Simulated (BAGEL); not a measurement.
**N2 (nitrogen) at NEVPT2(10,8)/6-31G(d) (density fitting with svp-jkfit, spherical functions)**

Wanted: a single-point energy of N2 (nitrogen). 

The calculation is run with BAGEL 1.2.2.

### Step 1. The structure to begin with

N2: 2 atoms, total charge 0, spin state singlet. As SMILES, `N#N`. The N1–N2 distance was set to 1.199 Å, away from the relaxed value.

Bond lengths: N1–N2 1.199 Å.

### Step 2. A single-point energy at NEVPT2(10,8)/6-31G(d) (density fitting with svp-jkfit, spherical functions)

job.json

```json
{ "bagel" : [

{
  "title" : "molecule",
  "basis" : "6-31gs.json",
  "df_basis" : "svp-jkfit",
  "geometry" : [
    { "atom" : "N", "xyz" : [     1.05557834,    -0.34082344,     0.54377625 ] },
    { "atom" : "N", "xyz" : [    -0.87966751,     0.28402584,    -0.45315632 ] }
  ]
},

{
  "title" : "hf"
},

{
  "title" : "casscf",
  "nstate" : 1,
  "nact" : 8,
  "nclosed" : 2,
  "maxiter" : 200,
  "natocc" : true
},

{
  "title" : "nevpt2",
  "nstate" : 1,
  "nact" : 8,
  "nclosed" : 2,
  "maxiter" : 200,
  "natocc" : true,
  "ncore" : 2
}

]}
```

The basis set 6-31G* is read from a file made from the Basis Set Exchange's data (not shown).

On the command line:

```sh
$ BAGEL_NUM_THREADS=1 BAGEL job.json > job.out
```

Standard output:

```text
* using 1 threads per process

  ===============================================================
  ===============================================================

  *** Geometry ***

  { "atom" : "N", "xyz" : [      1.055578,     -0.340823,      0.543776 ] },
  { "atom" : "N", "xyz" : [     -0.879668,      0.284026,     -0.453156 ] },

  Number of auxiliary basis functions:      154

  Since a DF basis is specified, we compute 2- and 3-index integrals:
    o Being stored without compression. Storage requirement is 0.001 GB

  Number of basis functions:       28
  Number of electrons      :       14

    * METHOD: MOLECULE                             0.02

  *** RHF ***

  === Nuclear Repulsion ===
    21.6351088646

      * DIIS with orbital gradients will be used.

  === RHF iteration (6-31gs.json) ===
      0       -108.88469311          0.01188744           0.00
      1       -108.90155495          0.00385269           0.00
      2       -108.90275713          0.00086580           0.00
      3       -108.90284083          0.00007047           0.00
      4       -108.90284143          0.00000961           0.00
      5       -108.90284144          0.00000089           0.00
      6       -108.90284144          0.00000017           0.00
      7       -108.90284144          0.00000002           0.00
      8       -108.90284144          0.00000000           0.00
    * SCF iteration converged.

    * Permanent dipole moment:
           (   -0.000000,     0.000000,    -0.000000) a.u.

    * METHOD: HF                                   0.02

  ---------------------------
      CASSCF calculation
  ---------------------------

    * nstate   :      1
    * nclosed  :      2
    * nact     :      8
    * nvirt    :     18
  === CASSCF iteration (6-31gs.json) ===

    * Using the second-order algorithm

      0  0      -109.00827632     1.29e-02      0.02

      1  0      -109.06451807     4.19e-03      0.03

      2  0      -109.07662803     9.20e-04      0.03

      3  0      -109.07688392     1.18e-04      0.03

      4  0      -109.07688688     1.57e-05      0.03

      5  0      -109.07688692     2.21e-06      0.03

      6  0      -109.07688692     3.31e-07      0.03

      7  0      -109.07688692     5.18e-08      0.03

      8  0      -109.07688692     8.35e-09      0.03

    * Second-order optimization converged. *

     guess   0:   closed 11111...             open ........

  === FCI iteration ===

      0  0      -108.89938801     1.11e-02      0.00
      1  0      -109.05155661     4.54e-03      0.00
      2  0      -109.07472526     1.26e-03      0.00
      3  0      -109.07676354     3.17e-04      0.00
      4  0      -109.07687574     1.04e-04      0.00
      5  0      -109.07688603     2.81e-05      0.00
      6  0      -109.07688686     7.03e-06      0.00
      7  0      -109.07688692     2.27e-06      0.00
      8  0      -109.07688692     6.81e-07      0.00
      9  0      -109.07688692     2.61e-07      0.00
     10  0      -109.07688692     1.10e-07      0.00
     11  0      -109.07688692     3.44e-08      0.00
     12  0      -109.07688692     8.79e-09      0.00
     13  0      -109.07688692     2.12e-09      0.00
     14  0      -109.07688692     5.28e-10      0.00
     15  0      -109.07688692     2.13e-10      0.00
     16  0 *    -109.07688692     6.99e-11      0.00

     * ci vector, state   0, <S^2> = 0.0000
       22222...     0.9517884775
       2222.2..    -0.1385235034
       222.2.2.    -0.1385235034
       222baba.     0.0875814329
       222abab.     0.0875814329
       22.22..2    -0.0542428199
       2.222.2.    -0.0503393466
       2.2222..    -0.0503393466
       222aabb.     0.0501993731
       222bbaa.     0.0501993731

    * METHOD: CASSCF                               0.25

    * freezing 2 orbitals

  === DF-NEVPT2 calculation ===

    * 3-index integral transformation done
    * assembly done

      NEVPT2 correlation energy:   -0.1437495815      0.01

          (+0)      0.0000000000
          (+0)'     0.0000000000
          (+1)      0.0000000000
          (+1)'     0.0000000000
          (+2)      0.0000000000
          (-1)      0.0000000000
          (-1)'    -0.0723129046
          (-2)     -0.0714366770

      NEVPT2 total energy:       -109.2206365034

    * METHOD: NEVPT2                               5.42

  ===============================================================
```

Wall time 6.3 s (1 thread of AMD EPYC 7R43 (Zen 3), shared host); peak memory 0.51 GiB.

### Step 3. Summary of results

Level: NEVPT2(10,8)/6-31G* (density fitting with svp-jkfit, spherical functions), 2 core orbitals frozen.

| quantity | value |
| --- | --- |
| total energy | -109.22064 Eh |
